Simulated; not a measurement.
Job for the program: R-r2SCAN/def2-TZVPPD on C2H2 (SMILES C#C) with ghost functions, monomers drawn apart or pushed together. Files ending in .json are basis or fitting sets from the Basis Set Exchange.

Input:
```yaml
crystal:
  periodic: [false, false, false]
  atoms:
    - {symbol: C, position_ang: [-0.12338888, -0.02432942, 4.82029851]}
    - {symbol: C, position_ang: [-0.15664960, 0.12121845, 6.00932800]}
    - {symbol: H, position_ang: [-0.09209825, -0.14758920, 3.75827328]}
    - {symbol: H, position_ang: [-0.18724304, 0.24607947, 7.06392019]}
basis:
  gaussian:
    orbitals: def2-TZVPPD.json
    ghost_atoms:
      - {symbol: O, position_ang: [0.08451706, -0.31129143, -0.10994372]}
      - {symbol: H, position_ang: [0.94369633, -0.13828417, -0.50903880]}
      - {symbol: H, position_ang: [-0.54012803, 0.24480787, -0.58740955]}
hamiltonian:
  xc: {name: r2SCAN}
scf: {lower_state_search: off}
```

Program output:

```
WARN dft: RAYON_NUM_THREADS=1 ignored (pool sized by the plan → 1); use --threads N
Functional definition: r2SCAN
these checks for a lower state are left out or cut short: stability, starts, cluster_reference, orbital_swaps, neighbouring_geometries, increment
integrals: 0.05 GiB planned
752 factors; their error is unknown
mean field: 0.50 GiB planned
mean field evaluation 1: about -2098.6233 eV, gradient 4.6e1 eV
mean field evaluation 2: about -2097.2216 eV, gradient 5.0e1 eV
mean field evaluation 4: about -2103.6396 eV, gradient 1.9e0 eV
mean field evaluation 8: about -2103.6369 eV, gradient 3.2e-2 eV
mean field -2103.63690394 eV, -77.3072303236 hartree, gradient 5.0e-6 eV, S^2 0.000000; 0 other end points of the search recorded, 0 dependent functions left out
reference -2103.63691211 eV, -77.3072306238 hartree; 7, 7 occupied and 175, 175 virtual orbitals, 752 factors
Total energy: -2103.63691211 eV, -77.3072306238 hartree
Checks for a lower state left out: stability, starts, cluster_reference, orbital_swaps, neighbouring_geometries, increment
```

The run converged.

Cost: very roughly 1.6 core-seconds.
